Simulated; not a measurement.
Input (PBE0/def2-TZVP):

Input:
```yaml
crystal:
  periodic: [false, false, false]
  atoms:
    - {symbol: C, position_ang: [0.01909113, 0.15267994, -1.32752912]}
    - {symbol: Cl, position_ang: [-0.01118660, 0.00667210, 0.64763898]}
    - {symbol: H, position_ang: [0.90111306, -0.49482969, -1.50763755]}
    - {symbol: H, position_ang: [-0.82548774, -0.53467571, -1.53705043]}
basis:
  gaussian:
    orbitals: def2-TZVP
hamiltonian:
  xc: {name: PBE0}
total_charge: -1
```

End of the output:

```
Functional definition: PBE0
integrals: 0.01 GiB planned
536 factors; their error is unknown
mean field: 0.17 GiB planned
mean field evaluation 1: about -13583.2844 eV, gradient 3.3e1 eV
mean field evaluation 2: about -13580.8639 eV, gradient 4.4e1 eV
mean field evaluation 4: about -13586.0793 eV, gradient 2.2e0 eV
mean field evaluation 8: about -13586.1262 eV, gradient 2.8e-2 eV
mean field evaluation 16: about -13586.1262 eV, gradient 1.1e-5 eV
mean field -13586.12615660 eV, -499.2809272479 hartree, gradient 1.1e-5 eV, S^2 0.000000; 0 other end points of the search recorded, 0 dependent functions left out
reference -13586.12617657 eV, -499.2809279820 hartree; 13, 13 occupied and 67, 67 virtual orbitals, 536 factors
Total energy: -13586.12617657 eV, -499.2809279820 hartree
```
